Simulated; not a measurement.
**Rock-salt YN**

Calculation: LDA (plane waves, PAW).

Numerical settings: plane-wave cutoff 500 eV, 14×14×14 k mesh, Fermi–Dirac smearing 0.05 eV, scalar-relativistic PAW data made under PBE.

Cell (relaxed at this level):

```
CELL_PARAMETERS angstrom
      0.00000     2.40995     2.40995
      2.40995     0.00000     2.40995
      2.40995     2.40995     0.00000
ATOMIC_POSITIONS crystal
  Y  0.00000 0.00000 0.00000
  N  0.50000 0.50000 0.50000
```

For rock-salt YN, the band gap is 0.02 eV (under three smearing widths, so not firm).

Spin–orbit coupling is not included.

The computed numbers hold no vibrational or temperature effects.

Cost on a shared machine: about 16 core-seconds (a rough figure).

The program is a first-principles code.
